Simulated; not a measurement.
A nudged elastic band was laid between two geometries of BClH2 + H2 (6 atoms, charge 0, multiplicity 1).

Theory: RKS BLYP-D4/def2-SVP.

```
movable images  : 7
climbing image  : yes
spring          : 5.0 eV/Å²
optimiser       : quadratic models (default)
start path      : through a guess of the saddle point
force threshold : 0.05 eV/Å
iteration limit : 60
end points      : relaxed
```

Image 0:

```xyz
6
Properties=species:S:1:pos:R:3
B -0.013 0.505 0.167
Cl -0.032 1.033 1.844
H 1.057 0.376 -0.376
H -1.071 0.304 -0.379
H 0.100 -2.571 0.439
H 0.077 -2.318 1.162
```

Image 8:

```xyz
6
Properties=species:S:1:pos:R:3
B 0.029 -0.275 -0.332
Cl 0.033 -0.120 2.161
H 1.034 0.384 -0.482
H -1.058 0.238 -0.482
H 0.115 -1.486 -0.328
H -0.036 -1.411 2.319
```

Problem. What changes between the two ends?

Solution. Bonds broken: B1–Cl2, H5–H6. Bonds formed: B1–H5, Cl2–H6. BClH2 + H2 becomes BH3 + ClH.

Problem. What energy profile does the band end with?

Solution. The run converged. The highest image is number 5 of 0 to 8, 1.00 eV above the first end and 0.25 eV above the last; the last end lies 0.75 eV above the first. A vibrational analysis at the climbing image gives one clearly imaginary mode, 656i cm⁻¹: a first-order saddle point. The orbitals stay closed-shell, which can raise the energy where a bond breaks towards radicals; this wasn't checked here.

```tsv
image	path coordinate (Å)	energy (eV)	B1–Cl2 (Å)	H5–H6 (Å)	B1–H5 (Å)
0	0.00	0.00	1.76	0.77	3.09
1	0.46	0.01	1.76	0.77	2.66
2	0.92	0.08	1.77	0.77	2.26
3	1.38	0.26	1.81	0.78	1.84
4	1.84	0.62	1.93	0.85	1.47
5	2.31	1.00	2.18	1.16	1.28
6	2.77	0.86	2.52	1.62	1.23
7	3.23	0.79	2.56	2.10	1.22
8	3.70	0.75	2.50	2.65	1.21
```

Problem. What is the geometry of the highest image?

Solution. 
```xyz
6
Properties=species:S:1:pos:R:3
B 0.015 -0.272 0.012
Cl -0.002 0.049 2.171
H 1.076 0.152 -0.365
H -1.069 0.081 -0.371
H 0.057 -1.546 0.163
H 0.040 -1.134 1.245
```

Problem. What are the harmonic wavenumbers there?

Solution. 656i, 518, 702, 756, 950, 1040, 1103, 1323, 1500, 2169, 2550, 2679 cm⁻¹.

The band took 11 iterations and roughly 60 core-seconds.

Run time: 61 s on 1 thread of Arm Neoverse V2, with other jobs on the host, peak memory 0.094 GiB.
